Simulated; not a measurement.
Job for the program: FCI/cc-pVDZ on H2, a point of a bond scan (R = 2.381 Å).

Input:
```yaml
crystal:
  periodic: [false, false, false]
  atoms:
    - {symbol: H, position_ang: [-0.00000000, -0.00000000, -0.37197904]}
    - {symbol: H, position_ang: [0.00000000, 0.00000000, 2.00868682]}
basis:
  gaussian:
    orbitals: cc-pVDZ
magnetization: {spin_polarized: false}
correlation: {method: fci, electrons: outside_noble_gas}
```

The log:

```
WARN dft: RAYON_NUM_THREADS=2 ignored (pool sized by the plan → 2); use --threads N
Functional definition: HF
integrals: 0.00 GiB planned
128 factors; integrals over basis functions are off by at most 4.1e-8 eV
mean field: 0.03 GiB planned
mean field evaluation 1: about -23.8611 eV, gradient 1.2e0 eV
mean field evaluation 2: about -23.8597 eV, gradient 1.2e0 eV
mean field evaluation 4: about -23.8642 eV, gradient 3.9e-5 eV
mean field evaluation 8: about -23.8642 eV, gradient 4.3e-7 eV
mean field -23.86417066 eV, -0.8769920959 hartree, gradient 4.3e-7 eV, S^2 0.000000; 0 other end points of the search recorded, 0 dependent functions left out; unrestricted orbitals would lower it
mean field evaluation 16: about -27.2045 eV, gradient 1.6e-4 eV
unrestricted determinant -27.20450888 eV, -0.9997472615 hartree, S^2 0.9684
reference -23.86417066 eV, -0.8769920959 hartree; 1, 1 occupied and 9, 9 virtual orbitals, 128 factors
configuration interaction: 0.00 GiB planned
state -27.34925355 eV, -1.0050665299 hartree
Total energy: -27.34925355 eV, -1.0050665299 hartree
```

Self-consistency was reached.

Cost: roughly 0.11 core-seconds.
